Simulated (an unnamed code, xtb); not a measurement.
One start relaxed at several levels (xtb for GFN2-xTB, else the unnamed code in def2-TZVP; correlated levels with the program's default frozen cores; the unnamed code runs restricted): NH3, start shape: T-shaped.

```xyz
4

N      0.0141    -0.1961     0.1800
H      0.3436     0.5024     0.9152
H     -0.3154    -0.8946    -0.5552
H     -0.0422     0.5883    -0.5400
```
Charge 0, spin multiplicity 1.

Bonds are judged by distance (1.2 times the sum of covalent radii, 1.32 for bridging hydrogen, 1.5 where pieces are held stiffly; atoms across a flat four-ring of two O, N, S or halogen bridges, and doubly bridged s-block atoms, are not joined).

```
level      first stationary point  lowering from it (kcal/mol)                                final structure  point group   N–H bonds (Å)  lowest mode (cm⁻¹)  rough cost (core-s, shared machine)
---------  ----------------------  ---------------------------  ---------------------------------------------  -----------  --------------  ------------------  -----------------------------------
GFN2-xTB                  minimum                          0.0  same bonds, pyramidal, angles summing to 323°          C3v           1.013                1160                                    -
HF                        minimum                          0.0  same bonds, pyramidal, angles summing to 325°          C3v           0.999                1098                                    3
CAM-B3LYP                 minimum                          0.0  same bonds, pyramidal, angles summing to 324°          C3v  1.011 to 1.012                1003                                    7
MP2                       minimum                          0.0  same bonds, pyramidal, angles summing to 321°          C3v           1.013                1051                                    5
CCSD(T)                   minimum                          0.0                                              …          C3v               …                   …                                   30
```

### Question
Estimate the withheld CCSD(T) entries.

### Answer

- CCSD(T), final structure: same bonds, pyramidal, angles summing to 320°
- CCSD(T), N–H bonds (Å): 1.016
- CCSD(T), lowest mode (cm⁻¹): 1079

The run left the plane of its flat start without a push: numerical noise or an electronic solution of lower symmetry broke it.
